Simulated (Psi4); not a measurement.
Someone meant to run Psi4 1.11 with CCSD/6-31G on C2H6O, charge -1, doublet, at the geometry of the source list (a state made from the parent by changing its charge; the spin is typed, not shown lowest) (a gas-phase anion, which may not be bound at this level).

The Psi4 input:
```
memory 2 GB

molecule mol {
-1 2
C    -0.86930000    0.22680000    0.20460000
C     0.39090000   -0.35480000   -0.42720000
O     1.55550000    0.35850000   -0.07850000
H    -1.74190000   -0.32460000   -0.13350000
H    -0.98010000    1.27070000   -0.07670000
Hh    -0.81650000    0.16210000    1.29060000
H     0.49360000   -1.41380000   -0.14560000
H     0.33390000   -0.29170000   -1.51610000
H     1.63380000    0.36670000    0.88230000
}

set basis 6-31g
set reference uhf

energy('ccsd')
print_variables()
```

Output, abridged:

```
Traceback (most recent call last):
  File "psi4", line 375, in <module>
  File "<string>", line 15, in <module>
  File "site-packages/psi4/driver/molutil.py", line 285, in geometry
  File "site-packages/qcelemental/molparse/from_string.py", line 277, in from_string
  File "site-packages/qcelemental/molparse/from_arrays.py", line 97, in from_input_arrays
  File "site-packages/qcelemental/molparse/from_arrays.py", line 356, in from_arrays
  File "site-packages/qcelemental/molparse/from_arrays.py", line 678, in validate_and_fill_nuclei
  File "site-packages/qcelemental/molparse/nucleus.py", line 301, in reconcile_nucleus
  File "site-packages/qcelemental/molparse/nucleus.py", line 167, in offer_element_symbol
  File "site-packages/qcelemental/periodic_table.py", line 185, in to_Z
  File "site-packages/qcelemental/periodic_table.py", line 93, in _resolve_atom_to_key
  File "site-packages/qcelemental/periodic_table.py", line 84, in resolve_eliso

qcelemental.exceptions.NotAnElementError: Hh

Printing out the relevant lines from the Psithon --> Python processed input file:
    from psi4.driver.wrapper_database import database, db, DB_RGT, DB_RXN
    from psi4.driver.wrapper_autofrag import auto_fragments
    psi4_io = core.IOManager.shared_object()
    core.set_memory_bytes(2000000000)

--> mol = geometry("""
    -1 2
    C    -0.86930000    0.22680000    0.20460000
    C     0.39090000   -0.35480000   -0.42720000
    O     1.55550000    0.35850000   -0.07850000
    H    -1.74190000   -0.32460000   -0.13350000

!--------------------------------!
!                                !
!  Hh                            !
!                                !
!--------------------------------!
```

Problem. What went wrong, and how is it mended?

Solution. The element symbol of atom 6 was typed as Hh. The program stops before any SCF cycle: `qcelemental.exceptions.NotAnElementError: Hh`. Mend: type H.
```diff
 -1 2
-C    -0.86930000    0.22680000    0.20460000
-C     0.39090000   -0.35480000   -0.42720000
-O     1.55550000    0.35850000   -0.07850000
-H    -1.74190000   -0.32460000   -0.13350000
-H    -0.98010000    1.27070000   -0.07670000
-Hh    -0.81650000    0.16210000    1.29060000
-H     0.49360000   -1.41380000   -0.14560000
-H     0.33390000   -0.29170000   -1.51610000
-H     1.63380000    0.36670000    0.88230000
+  C    -0.869300    0.226800    0.204600
+  C     0.390900   -0.354800   -0.427200
+  O     1.555500    0.358500   -0.078500
+  H    -1.741900   -0.324600   -0.133500
+  H    -0.980100    1.270700   -0.076700
+  H    -0.816500    0.162100    1.290600
+  H     0.493600   -1.413800   -0.145600
+  H     0.333900   -0.291700   -1.516100
+  H     1.633800    0.366700    0.882300
 }
```
The mended run converges to -154.16132 Eh.
